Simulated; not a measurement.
A calculation on Ge (P6₃/mmc, No. 194, 4 atoms in the cell; start mp-1007760; another form than the element's usual one) returned lattice constant a 4.058 Å, lattice parameter c 6.693 Å, equilibrium volume per atom 23.86 Å³/atom.

**Question.** Which level of theory produced these numbers?
A) PBE
B) LDA
C) PBE-D3(BJ)
D) PBEsol

**Answer.** A, PBE

The others give: PBE-D3(BJ) 4.014 Å, 6.625 Å, 23.11 Å³/atom; PBEsol 3.998 Å, 6.594 Å, 22.82 Å³/atom; LDA 3.959 Å, 6.533 Å, 22.17 Å³/atom.

Unless a cell is named, each level is at its own relaxed cell (LDA 22.17, PBE 23.86, PBE-D3(BJ) 23.11, PBEsol 22.82 Å³/atom).

Caveats: the relaxation could not lower the start's symmetry, so the cell can be a saddle point above a distorted one (PBE-D3(BJ), PBEsol, LDA, PBE). The program's density-functional and Hartree–Fock values are scalar-relativistic unless marked +SOC, with PAW data made under PBE.

A start named mp-… is a Materials Project structure, which need not be a measured phase.
